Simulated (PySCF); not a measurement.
Several orderings of computed values.

Species are written as SMILES; each is one conformer at its optimised geometry, gas phase (atoms past krypton carry core potentials, spin–orbit coupling is left out). Electronic properties by PySCF.

The conformers computed, where there is a choice (atom-mapped SMILES and torsion angles):
- `[O:1]=[C:2]([F:3])[C:4](=[O:5])[F:6]`: O1–C2–C4–O5 180°
- `[O:1]=[S:2](=[O:3])([OH:4])[c:5]1[cH:6][n:7][cH:8][cH:9][n:10]1`: O1–S2–C5–C6 -18°, H–O4–S2–O1 178°
- `[O:1]=[CH:2][c:3]1[cH:4][cH:5][cH:6][c:7]([F:8])[cH:9]1`: O1–C2–C3–C4 0°
- `[CH2:1]=[CH:2][S:3][CH3:4]`: C1–C2–S3–C4 0°
- `[F:1][C:2]([F:3])([F:4])[CH:5]([Cl:6])[Cl:7]`: F1–C2–C5–Cl6 -63°

**Question.** Rank by dipole moment, lowest first (CAM-B3LYP/aug-cc-pVTZ at PBE0-D3(BJ)/def2-TZVP geometries).
A. `C(C)(=S)C`
B. `FC(C)(F)F`
C. `O=C(F)C(=O)F`
D. `C1CSC1`

**Answer.** C (0.00 D), D (1.97 D), B (2.38 D), A (2.96 D).

**Question.** Rank by lowest singlet excitation, lowest first (TDDFT wB97X-D/def2-SVPD at PBE0-D3(BJ)/def2-SVP geometries).
A. `C[CH2][Sb]([CH3])[CH3]`
B. `O=S(=O)(O)c1cnccn1`
C. `O=Cc1cc(F)ccc1`
D. `[H][Sn]([H])([CH3])[O]C`

**Answer.** C (3.87 eV), B (4.08 eV), A (5.68 eV), D (6.05 eV).

**Question.** By how much do the two ends of that ranking differ?

**Answer.** By 2.18 eV, between `[H][Sn]([H])([CH3])[O]C` and `O=Cc1cccc(F)c1`.

**Question.** Rank by HOMO energy, highest first (wB97X-D/def2-SVPD at PBE0-D3(BJ)/def2-SVP geometries).
A. `[H][Sn]([H])([CH3])[O]C`
B. `C[CH2][Sb]([CH3])[CH3]`
C. `O=S(=O)(O)c1cnccn1`
D. `c1(C=O)cc(ccc1)F`

**Answer.** B (-8.08 eV), A (-9.22 eV), D (-9.46 eV), C (-10.14 eV).

**Question.** Rank by smallest rotational constant, highest first (PBE0-D3(BJ)/def2-TZVP).
A. `C(C(F)(F)F)(Cl)Cl`
B. `S1CCC1`
C. `N#CC(F)(F)Br`
D. `O=C(F)C(=O)F`
E. `CC(C)=S`
F. `C=CSC`

**Answer.** B (4.490 GHz), F (3.401 GHz), E (3.313 GHz), D (2.240 GHz), C (1.461 GHz), A (1.138 GHz).

**Question.** Rank by static isotropic polarisability, lowest first (wB97X-D/def2-SVPD at PBE0-D3(BJ)/def2-SVP geometries).
A. `O=Cc1cccc(F)c1`
B. `[O]([SnH2][CH3])C`
C. `C[CH2][Sb]([CH3])[CH3]`
D. `O=S(=O)(O)c1cnccn1`

**Answer.** B (70.8 au), A (84.3 au), D (87.6 au), C (97.0 au).

**Question.** Rank by vertical ionisation energy, highest first (ΔSCF wB97X-D/def2-SVPD at PBE0-D3(BJ)/def2-SVP geometries).
A. `[H][Sn]([H])([CH3])[O]C`
B. `C[CH2][Sb]([CH3])[CH3]`
C. `O=Cc1cccc(F)c1`
D. `O=S(=O)(O)c1cnccn1`

**Answer.** D (10.41 eV), C (9.62 eV), A (9.50 eV), B (8.32 eV).

Wall-clock times: TDDFT CAM-B3LYP/aug-cc-pVTZ (4 runs, 6 to 10 atoms), 22 to 32 s each; PBE0-D3(BJ)/def2-TZVP geometry optimisation (6 runs, 6 to 10 atoms), 41 s to 3 min each; TDDFT wB97X-D/def2-SVPD (4 runs, 12 to 16 atoms), 58 s to 5 min each. They ran on one thread of various AMD EPYC, Arm Neoverse and Intel Xeon processors (where recorded). Each time covers all that its run computed. Some hosts were shared with other jobs, which can slow a run.
